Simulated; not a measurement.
Consider the substitution at a C–O bond: `C=C(O)S` + NH₃ → `C=C(N)S` + H₂O.

Calculated with an electronic-structure code (gas phase, PBE0-D4/def2-TZVP geometries, no zero-point term in ΔE). CBS: MP2 limit from def2 TZ/QZ plus the TZ coupled-cluster correction, frozen cores. This one scheme is used for every species. DFT in def2-TZVPP. One conformer a species, not always the lowest.

```tsv
level	ΔE (kcal/mol)
BHLYP-D4	-3.5
ωB97M-V	-2.8
PBE	-2.4
r2SCAN0	-3.3
```

(1) What does CCSD(T)/CBS give? (An estimate is asked.)

(2) What do rigid-rotor, harmonic-oscillator terms from PBE0-D4/def2-TZVP frequencies (298.15 K, 1 bar) make of the CCSD(T)/CBS value? (Best estimate.)

Largest T1 diagnostic among the species: 0.012.

Results:

(1) Computed: -3.8 kcal/mol. The listed levels differ from it by 0.3, 1.0, 1.4, 0.5 kcal/mol.

(2) The calculation gave: ΔZPE = -0.4 kcal/mol, ΔH = -4.1 kcal/mol, ΔS = 0 J/(mol·K), ΔG = -4.1 kcal/mol.

The D4 term adds −0.8 kcal/mol with B3LYP and −0.4 kcal/mol with PBE0; it sums over pairs of atoms, weighted by their polarisabilities, and B3LYP, whose exchange is more repulsive, gets the larger term. At CCSD(T), def2-SVP lies +1.5 kcal/mol from the extrapolated value and def2-TZVPP +0.7 kcal/mol.

B3LYP here is the variant with VWN-RPA as its local correlation; programs differ in this.

CCSD(T)/CBS has its own doubt, a few kJ/mol and more with outer-core shells, so smaller differences from it don't rank the levels.

Wall times of runs on species here (3 to 9 atoms): CCSD(T)/def2-SVP single point (4 runs), 0.15 to 2.8 s each; BHLYP-D4/def2-TZVPP single point (4 runs), 0.25 to 3.1 s each; PBE0-D4/def2-TZVP relaxation (4 runs), 0.8 to 25 s each; PBE0-D4/def2-TZVP vibrational analysis (4 runs), 0.8 s to 2 min each. They ran on 2 threads of AMD EPYC 7R13 or Arm Neoverse V1 (where recorded). Some hosts were shared, so the times are rough. The program was a development build.
